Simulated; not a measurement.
C3H6N2 can be A, `CC1N=C1N`, or B, `N=C1CC1N`.

Gas-phase electronic energies from the program, PBE0-D4/def2-TZVP geometries. CBS: MP2 limit from def2 TZ/QZ plus the TZ coupled-cluster correction, frozen cores. Functionals use def2-TZVPP. Each species was taken in one conformer, which may not be the lowest.

**Question.** Which is lower in electronic energy at CCSD(T)/CBS, and by how much? (Estimate.)

**Answer.** Computed: A, by 49.7 kJ/mol.

**Question.** Give E(B) − E(A) in kJ/mol with MP2/def2-TZVPP, ωB97M-V, LDA (SPW92), CCSD(T)/def2-TZVPP, CCSD(T)/def2-SVP, BLYP-D4, PBE0-D4. (An estimate is asked.)

**Answer.** The program gave: MP2/def2-TZVPP 59.3, ωB97M-V 50.1, LDA (SPW92) 51.2, CCSD(T)/def2-TZVPP 49.8, CCSD(T)/def2-SVP 56.1, BLYP-D4 52.3, PBE0-D4 51.9. None reverses the order clearly.

**Question.** Does the order hold for the free energy at 298.15 K (harmonic terms from PBE0-D4)? (An estimate is asked.)

**Answer.** The program gave: Yes: G(B) − G(A) = +51.7 kJ/mol, for one conformer each.

Largest T1 diagnostic: 0.012.

Leaving LDA and LC-ωPBE aside and taking each functional with its dispersion term where it has one, the values, not all of them listed here, spread over 5.2 kJ/mol, from ωB97M-V to B2PLYP. At CCSD(T), def2-SVP lies +6.4 kJ/mol from the extrapolated value and def2-TZVPP +0.1 kJ/mol.

Wall times of runs on species here (11 atoms): BLYP-D4/def2-TZVPP single point (2 runs), 1.6 to 1.9 s each; CCSD(T)/def2-TZVPP single point (2 runs), 1.7 to 2 min each. They ran on 4 threads of Arm Neoverse V2 or Intel Xeon Platinum 8259CL (where recorded). Some hosts were shared with other jobs. The program was a development build.
